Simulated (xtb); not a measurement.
# C4H5F (SMILES FCC1C=C1) at GFN0-xTB

What is the energy change on altering one bond length of C4H5F at GFN0-xTB? 

Program for the calculation: xtb 6.7.1.

8 further runs of the same task are left out: 8 set aside as unsound or not needed.

## Step 1: The system as given

The species is C4H5F (10 atoms), meant as a singlet with charge 0. As SMILES, `FCC1C=C1`. Geometry: relaxed at GFN2-xTB. This is one conformer, not always the lowest.

Bond lengths: F1–C2 1.380 Å, C2–C3 1.510 Å, C3–C4 1.503 Å, C3–C5 1.500 Å, C4–C5 1.298 Å, C2–H6 1.096 Å, C2–H7 1.095 Å, C3–H8 1.087 Å, C4–H9 1.061 Å, C5–H10 1.061 Å. Some angles: F1–C2–C3 110.6°, C2–C3–C4 120.3°, C2–C3–C5 120.1°, C4–C3–C5 51.2°, C3–C4–C5 64.3°, C3–C5–C4 64.5°, F1–C2–H6 106.0°, F1–C2–H7 106.6°, C3–C2–H6 111.8°, C3–C2–H7 111.4°.

## Step 2: Energy and forces at GFN0-xTB

Input file .CHRG:

```
0
```

Input file .UHF:

```
0
```

Input file coord:

```
$coord angs
    -1.6455900    -1.4029300    -0.6118700  F
    -0.3429100    -0.9614200    -0.7226500  C
     0.0569600    -0.1738100     0.5025600  C
    -0.2026700     1.3054200     0.5712500  C
     1.0334900     0.9583100     0.3830400  C
     0.2716900    -1.8607500    -0.8475200  H
    -0.2965900    -0.3447800    -1.6267100  H
     0.0214900    -0.7629000     1.4151700  H
    -0.9538500     2.0447600     0.6930400  H
     2.0579800     1.1980900     0.2436800  H
$end
```

The run is started by

```sh
$ xtb coord --grad --json --gfn0 -P 1 > run.log
```

The log of the run, cut to the lines that bear on the results:

```text
* xtb version 6.7.1
[...]
[WARNING] Please study the warnings concerning your input carefully
-1- prog_main_parseArguments: The use of '--gfn0' is discouraged, please use '--gfn 0' next time
########################################################################
[...]
          :  # basis functions                  30          :
[...]
          :  # electrons                        28          :
[...]
 Zeroth order Hamiltonian       ...        0 min,  0.000 sec ( 11.902%)
[...]
         ::                     SUMMARY                     ::
         :::::::::::::::::::::::::::::::::::::::::::::::::::::
         :: total energy             -14.988347489638 Eh    ::
         :: gradient norm              0.028017755132 Eh/a0 ::
         :: HOMO-LUMO gap              4.664239781712 eV    ::
         ::.................................................::
         :: H0 energy                -15.156175875924 Eh    ::
         :: repulsion energy           0.216798322924 Eh    ::
         :: electrostat energy        -0.033937741333 Eh    ::
         :: -> Gsolv                   0.000000000000 Eh    ::
         ::    -> Gsasa                0.000000000000 Eh    ::
         ::    -> Gshift               0.000000000000 Eh    ::
         :: dispersion energy         -0.002157487275 Eh    ::
         :: short-range corr.         -0.012874708029 Eh    ::
         :: add. restraining           0.000000000000 Eh    ::
         :: total charge               0.000000000000 e     ::
         :::::::::::::::::::::::::::::::::::::::::::::::::::::
[...]
        14        2.0000           -0.4215112             -11.4699 (HOMO)
        15                         -0.2501036              -6.8057 (LUMO)
[...]
     #   Z          covCN         q      C6AA      α(0)
     1   9 F        0.784    -0.233    11.627     3.928
     2   6 C        3.608     0.049    22.565     6.932
     3   6 C        3.856     0.031    22.417     6.817
     4   6 C        2.885    -0.137    33.201     9.417
     5   6 C        2.886    -0.177    34.368     9.581
     6   1 H        0.924     0.060     2.197     2.318
     7   1 H        0.924     0.074     2.037     2.232
     8   1 H        0.925     0.076     2.019     2.222
     9   1 H        0.927     0.127     1.557     1.951
    10   1 H        0.927     0.127     1.555     1.950
[...]
     #   Z sym  total        # sym  WBO       # sym  WBO       # sym  WBO
 ---------------------------------------------------------------------------
     1   9 F    0.978 --     2 C    0.881
     2   6 C    3.865 --     3 C    1.007     7 H    0.972     6 H    0.971
                             1 F    0.881
     3   6 C    3.900 --     2 C    1.007     8 H    0.968     5 C    0.943
                             4 C    0.941
     4   6 C    3.960 --     5 C    2.004     9 H    0.968     3 C    0.941
     5   6 C    3.961 --     4 C    2.004    10 H    0.968     3 C    0.943
     6   1 H    1.010 --     2 C    0.971
     7   1 H    1.007 --     2 C    0.972
     8   1 H    0.991 --     3 C    0.968
     9   1 H    0.991 --     4 C    0.968
    10   1 H    0.991 --     5 C    0.968
 ---------------------------------------------------------------------------
[...]
          | TOTAL ENERGY              -14.988347489638 Eh   |
          | GRADIENT NORM               0.028017755132 Eh/α |
          | HOMO-LUMO GAP               4.664239781712 eV   |
           -------------------------------------------------
[...]
```

Standard error:

```text
normal termination of xtb
```

Wall time 0.039 s (1 thread of Intel Xeon Platinum 8488C (Sapphire Rapids), shared host).

## Step 3: The distorted shape, same level

Input file mol.xyz:

```xyz
10

F     -1.64027    -1.31458    -0.74874
C     -0.33759    -0.87307    -0.85952
C      0.06228    -0.08546     0.36569
C     -0.19735     1.39377     0.43438
C      1.03881     1.04666     0.24617
H      0.27701    -1.77240    -0.98439
H     -0.29127    -0.25643    -1.76358
H      0.02149    -0.76290     1.41517
H     -0.94853     2.13311     0.55617
H      2.06330     1.28644     0.10681
```

The run is started by

```sh
$ xtb --gfn 0 --grad -P 1 -- mol.xyz > run.log 2> xtb.err
```

The log of the run, cut to the lines that bear on the results:

```text
* xtb version 6.7.1
[...]
          :  # basis functions                  30          :
[...]
          :  # electrons                        28          :
[...]
 Zeroth order Hamiltonian       ...        0 min,  0.000 sec ( 12.210%)
[...]
         ::                     SUMMARY                     ::
         :::::::::::::::::::::::::::::::::::::::::::::::::::::
         :: total energy             -14.977215634068 Eh    ::
         :: gradient norm              0.080504751995 Eh/a0 ::
         :: HOMO-LUMO gap              4.692233771337 eV    ::
         ::.................................................::
         :: H0 energy                -15.131195731399 Eh    ::
         :: repulsion energy           0.202747594076 Eh    ::
         :: electrostat energy        -0.033732350558 Eh    ::
         :: -> Gsolv                   0.000000000000 Eh    ::
         ::    -> Gsasa                0.000000000000 Eh    ::
         ::    -> Gshift               0.000000000000 Eh    ::
         :: dispersion energy         -0.002160438155 Eh    ::
         :: short-range corr.         -0.012874708032 Eh    ::
         :: add. restraining           0.000000000000 Eh    ::
         :: total charge               0.000000000000 e     ::
         :::::::::::::::::::::::::::::::::::::::::::::::::::::
[...]
        14        2.0000           -0.4225435             -11.4980 (HOMO)
        15                         -0.2501070              -6.8058 (LUMO)
[...]
     #   Z          covCN         q      C6AA      α(0)
     1   9 F        0.784    -0.233    11.630     3.928
     2   6 C        3.608     0.051    22.528     6.927
     3   6 C        3.774     0.039    22.335     6.816
     4   6 C        2.885    -0.136    33.189     9.415
     5   6 C        2.886    -0.176    34.355     9.579
     6   1 H        0.924     0.060     2.205     2.322
     7   1 H        0.924     0.073     2.049     2.239
     8   1 H        0.843     0.069     2.117     2.281
     9   1 H        0.927     0.127     1.561     1.953
    10   1 H        0.927     0.127     1.558     1.952
[...]
          | TOTAL ENERGY              -14.977215634068 Eh   |
          | GRADIENT NORM               0.080504751995 Eh/α |
          | HOMO-LUMO GAP               4.692233771337 eV   |
           -------------------------------------------------
[...]
```

Standard error:

```text
normal termination of xtb
```

It took 0.043 s on 1 thread of Intel Xeon Platinum 8488C (Sapphire Rapids), shared host.

## Step 4: Summary of results

At GFN0-xTB:

| quantity | value |
| --- | --- |
| first shape: total energy | -14.98835 Eh |
| first shape: dipole moment | 2.87 D |
| first shape: HOMO energy | -11.47 eV |
| first shape: LUMO energy | -6.81 eV |
| first shape: HOMO–LUMO gap | 4.66 eV |
| first shape: dispersion energy | -5.66 kJ/mol |
| first shape: largest force on an atom | 0.837 eV/Å |
| first shape: mean polarisability (D4 model) | 47.3 bohr³ |
| distorted shape: total energy | -14.97722 Eh |
| distorted shape: dipole moment | 3.07 D |
| distorted shape: HOMO energy | -11.50 eV |
| distorted shape: LUMO energy | -6.81 eV |
| distorted shape: HOMO–LUMO gap | 4.69 eV |
| distorted shape: dispersion energy | -5.67 kJ/mol |
| distorted shape: largest force on an atom | 3.112 eV/Å |
| distorted shape: mean polarisability (D4 model) | 47.4 bohr³ |
| energy change with the C3–H8 bond stretched from 1.087 to 1.250 Å | 0.303 eV |

What this shows: With the C3–H8 bond stretched from 1.087 to 1.250 Å the energy rises by 0.30 eV (29.2 kJ/mol). The first shape isn't relaxed at this level, so the change isn't measured from a minimum. The largest force (first shape) is 0.84 eV/Å: the shape isn't a stationary point for this species at this level.
